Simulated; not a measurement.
Relaxed structures of C₃H₆N (charge +1), singlet (PBE0-D4/def2-TZVP; forces vanish, vibrations not checked; lower isomers may exist, and structures with a doubtful reference or unclear bonds are left out; Å). Basis: def2-TZVPP; cores frozen in the correlated methods.

**Question.** Rank them by CCSD(T) energy, lowest first, and give each one's height above the lowest. Links in brackets join atoms within 1.22 times the sum of their covalent radii (1.1 for two metals). (An estimate is asked for; the value comes from the calculation.)
A.
C₃H₆N ([CH2][CH][N][CH3]), total charge +1
```
10
angstrom
C -0.9126 1.3649 -1.0459
C -0.2490 0.7226 -0.0155
N 0.0581 -0.5292 -0.2700
C 0.7289 -1.2844 0.6880
H -1.1248 0.8098 -1.9561
H -1.2262 2.4032 -0.9718
H -0.0059 1.2214 0.9235
H 0.1376 -2.2087 0.8306
H 0.9735 -0.7929 1.6314
H 1.6203 -1.7066 0.1859
```
B.
C₃H₆N ([CH2][CH][NH][CH2]), total charge +1
```
10
angstrom
C -0.8672 1.4833 -1.0765
C -0.3024 0.8456 -0.0619
N -0.0062 -0.5274 -0.1569
C 0.5343 -1.2524 0.7450
H -1.1233 0.9905 -2.0089
H -1.0910 2.5388 -0.9938
H -0.0328 1.3019 0.8823
H 0.7114 -2.3032 0.5491
H 0.8094 -0.8075 1.6952
H -0.2549 -0.9702 -1.0404
```
C.
C₃H₆N ([CH2][N][CH][CH3]), total charge +1
```
10
angstrom
C -0.9754 1.3150 -0.8959
C -0.4435 0.7630 0.3645
N 0.3855 -0.1685 0.4270
C 1.2096 -1.0945 0.4858
H -0.5675 0.8211 -1.7747
H -0.7545 2.3872 -0.9224
H -0.7751 1.1723 1.3218
H -2.0666 1.2245 -0.8780
H 2.2761 -0.8703 0.4892
H 0.8618 -2.1261 0.5362
```

**Answer.** Computed: B (0.0 kJ/mol), C (14.2 kJ/mol), A (227.9 kJ/mol). Heights count from the lowest.

The T1 diagnostic stays at or below 0.018. The restricted Hartree–Fock reference is unstable towards an unrestricted one at one or more of these structures.

For scale, one of the runs: CCSD(T)/def2-TZVPP, 208 basis functions, launched by `dft run in.yaml --threads 2 --pin off --events-out ev --progress --plain --max-ram 4352MiB`. Hardware: 2 CPU threads of an Arm Neoverse V1, shared host. Wall time 81 s; peak host memory 2.9 GiB.
